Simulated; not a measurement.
Input for the program: U-CCSD(T)/cc-pVDZ on F2, a point of a bond scan (R = 1.396 Å).

Input:
```yaml
crystal:
  periodic: [false, false, false]
  atoms:
    - {symbol: F, position_ang: [-0.00000000, -0.00000000, -0.69823212]}
    - {symbol: F, position_ang: [0.00000000, 0.00000000, 0.69823212]}
basis:
  gaussian:
    orbitals: cc-pVDZ
correlation: {method: ccsd_t, electrons: outside_noble_gas}
scf: {omitted_lower_state_checks: [cluster_reference]}
magnetization: {spin_polarized: true, initial_magnetization: 0}
```

The head of its log:

```
WARN dft: RAYON_NUM_THREADS=1 ignored (pool sized by the plan → 1); use --threads N
Functional definition: HF
these checks for a lower state are left out or cut short: cluster_reference
integrals: 0.00 GiB planned
260 factors; integrals over basis functions are off by at most 5.6e-4 eV
mean field: 0.05 GiB planned
mean field evaluation 1: about -5405.9863 eV, gradient 1.3e1 eV
mean field evaluation 2: about -5406.0554 eV, gradient 1.3e1 eV
mean field evaluation 4: about -5406.5447 eV, gradient 6.8e-1 eV
mean field evaluation 8: about -5406.5485 eV, gradient 6.0e-4 eV
mean field evaluation 16: about -5406.7347 eV, gradient 1.1e-1 eV
mean field evaluation 32: about -5406.7353 eV, gradient 8.1e-6 eV
mean field -5406.73532500 eV, -198.6938583770 hartree, gradient 8.1e-6 eV, S^2 0.305765; 2 other end points of the search recorded, 0 dependent functions left out
2 core orbitals not correlated
reference -5406.73532500 eV, -198.6938583770 hartree; 7, 7 occupied and 19, 19 virtual orbitals, 260 factors
```

Task: What total energy does the run end on?

Result: -199.0958 hartree (reference determinant -198.6939, T1 diagnostic 0.058). Its determinant has ⟨S²⟩ = 0.31, a mixture of spin states.
